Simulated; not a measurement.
Basis-set extrapolation for C2O2 (PBE0-D4/def2-TZVP geometry, frozen core). Multiplicity 1, RHF reference.

|  | def2-TZVPP | def2-QZVPP |
| --- | --- | --- |
| HF | -225.571662 | -225.581251 |
| MP2 correlation | -0.705729 | -0.758664 |
| CCSD(T) correlation | -0.746400 | -0.795019 |

Energies in hartree. Use E(X) = E(∞) + A·exp(−7.88·√X) for Hartree–Fock and E(X) = E(∞) + B·X^(−2.97) for correlation, with X = 3 and 4.

Q: What is the CCSD(T) energy at the basis-set limit?

A: HF limit: -225.581251 + (-0.009589) × 0.13774 = -225.58257. Correlation limit: -0.795019 + (-0.048619) × 0.74074 = -0.83103. Total: -226.41360 hartree, 250.8 kJ/mol below CCSD(T)/def2-TZVPP.

Wall times of runs on this molecule (4 atoms): PBE0-D4/def2-TZVPP single point, 0.95 s; CCSD(T)/def2-QZVPP single point, 1.8 min. They ran on 2 threads of Arm Neoverse V1. The hosts were shared, and the program was a development build.
